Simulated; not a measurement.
Stretching the C1–Cl2 bond in CH3Cl (SMILES CCl) (multiplicity 1 held, fragments rigid). Energies count from the point at 1.794 Å.
Geometry at that point (charge 0, multiplicity 1):
```json
[
 {"atom": "C", "x (Å)": "-1.1320", "y (Å)": "-0.0580", "z (Å)": "-0.0264"},
 {"atom": "Cl", "x (Å)": "0.6595", "y (Å)": "0.0338", "z (Å)": "0.0154"},
 {"atom": "H", "x (Å)": "-1.4222", "y (Å)": "-0.7002", "z (Å)": "-0.8524"},
 {"atom": "H", "x (Å)": "-1.4752", "y (Å)": "-0.4716", "z (Å)": "0.9171"},
 {"atom": "H", "x (Å)": "-1.5225", "y (Å)": "0.9452", "z (Å)": "-0.1677"}
]
```

```tsv
level	energy at R = 5.742 Å (kcal/mol)	cost
R-HF/cc-pV(D+d)Z	169.98	-
U-HF/cc-pV(D+d)Z	58.03	-
R-MP2/cc-pV(D+d)Z	116.61	-
U-MP2/cc-pV(D+d)Z	88.61	-
R-SCS-MP2/cc-pV(D+d)Z	104.58	-
U-SCS-MP2/cc-pV(D+d)Z	86.33	-
R-CCSD(T)/cc-pV(D+d)Z	-28.50	-
U-CCSD(T)/cc-pV(D+d)Z	84.61	-
R-CCSDT(Q)/cc-pV(D+d)Z	77.60	-
CASSCF(6,4)/cc-pV(D+d)Z	73.72	-
SC-NEVPT2 on CASSCF(6,4)/cc-pV(D+d)Z	89.34	×1
FIC-NEVPT4(SD) on CASSCF(6,4)/cc-pV(D+d)Z	83.85	×1
FIC-MRCISD on CASSCF(6,4)/cc-pV(D+d)Z	82.72	-
FIC-MRCISD+Q on CASSCF(6,4)/cc-pV(D+d)Z	83.77	×1
```

The rows run from -28.50 (R-CCSD(T)/cc-pV(D+d)Z) to 169.98 kcal/mol (R-HF/cc-pV(D+d)Z). In cc-pV(D+d)Z the value moves R-HF 169.98, R-MP2 116.61, R-CCSD(T) -28.50, a shift of -198.47 from R-HF to R-CCSD(T). The negative R-CCSD(T) value is a failure of the method and not the bond's true energy: coupled cluster on a closed-shell reference breaks down as the bond breaks, and its curve has turned over, while U-CCSD(T) and FIC-MRCISD+Q give 84.61 and 83.77 kcal/mol at the same point.

Restricted levels (R-, RO-) in cc, def2 and unpolarised 6-31G sets keep to the state of the molecule at rest. U- levels take the lowest unrestricted solution at each point, which mixes spins at long bonds. Active spaces are followed from a long bond inwards. Curves can end on different states.

Correlated levels freeze the cores.

Doubts at one or more of the structures used: a restricted determinant that unrestricted orbitals would lower (R-HF/cc-pV(D+d)Z, R-MP2/cc-pV(D+d)Z, R-SCS-MP2/cc-pV(D+d)Z, R-CCSD(T)/cc-pV(D+d)Z, R-CCSDT(Q)/cc-pV(D+d)Z); a spin-contaminated determinant (U-HF/cc-pV(D+d)Z, U-MP2/cc-pV(D+d)Z, U-SCS-MP2/cc-pV(D+d)Z, U-CCSD(T)/cc-pV(D+d)Z); other coupled-cluster roots lie near (R-CCSD(T)/cc-pV(D+d)Z, R-CCSDT(Q)/cc-pV(D+d)Z); T1 above 0.05 (R-CCSD(T)/cc-pV(D+d)Z, R-CCSDT(Q)/cc-pV(D+d)Z); active orbitals that take no part (CASSCF(6,4)/cc-pV(D+d)Z, SC-NEVPT2 on CASSCF(6,4)/cc-pV(D+d)Z, FIC-NEVPT4(SD) on CASSCF(6,4)/cc-pV(D+d)Z, FIC-MRCISD on CASSCF(6,4)/cc-pV(D+d)Z, FIC-MRCISD+Q on CASSCF(6,4)/cc-pV(D+d)Z).

The values were computed with an electronic-structure code (Gaussian orbitals). Each number belongs to the level named beside it.

Costs are rough ratios of core time to FIC-NEVPT4(SD) on CASSCF(6,4)/cc-pV(D+d)Z (about 2.5 s over the structures, on one shared machine); a dash marks a level with no comparable run of its own.

The program is a first-principles code.
